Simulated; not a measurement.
Born–Oppenheimer molecular dynamics of CH$_{6}$FN$_{2}$P (11 atoms, charge 0, multiplicity 1). It starts from a relaxed structure.

Level of theory: RKS PBE-D4/6-31G.

```yaml
ensemble: NVT, Langevin thermostat
time_step: 0.5 fs
steps_asked: 250
set_temperature: 1000 K
friction: 0.01 /fs
seed: 422264
```

First frame:

```xyz
11
Properties=species:S:1:pos:R:3
N -1.080 1.338 0.941
P -0.878 -0.394 1.249
N 0.661 -0.879 0.376
C 0.808 -0.682 -1.008
F 0.836 0.768 -1.406
H -0.923 1.968 1.723
H -0.880 1.718 0.015
H -1.685 -0.866 0.123
H 1.507 -0.831 0.945
H -0.055 -1.093 -1.557
H 1.755 -1.103 -1.382
```

Question: What does the run give?

Answer: All steps were run.

```
steps done                                               : 250
time covered                                             : 125 fs
mean temperature over the second half                    : 760 K
spread of the potential energy over the second half      : 16.0 meV per atom
mean potential energy of the second half above the start : 95.0 meV per atom
```

The mean temperature of the second half is 24 % below the set value. A run of 0.12 ps of so small a system gives no equilibrium averages. Limits of this set-up: no polarisation functions.

Question: What happens to the structure?

Answer: The same pairs are bonded in the first frame and the last. Pairs count as bonded within 1.25 times the sum of covalent radii (0.12 Å more for H–H). Another seed would give other details.

Question: How do temperature and energy run in time?

Answer: 
```csv
time (fs),T (K),potential energy less start (eV)
0,909,0.000
6,488,0.687
12,567,0.702
18,427,0.851
24,737,0.642
30,544,0.956
36,639,0.982
42,829,0.948
48,859,0.943
54,680,1.169
60,866,1.023
66,849,1.050
72,814,0.963
78,703,1.268
84,972,0.769
90,640,1.119
96,716,1.052
102,793,0.883
108,746,1.199
114,605,1.257
120,530,1.361
```

Time of the run: 16 min on 1 thread of Arm Neoverse N1, with other jobs on the host, peak memory 0.1 GiB.
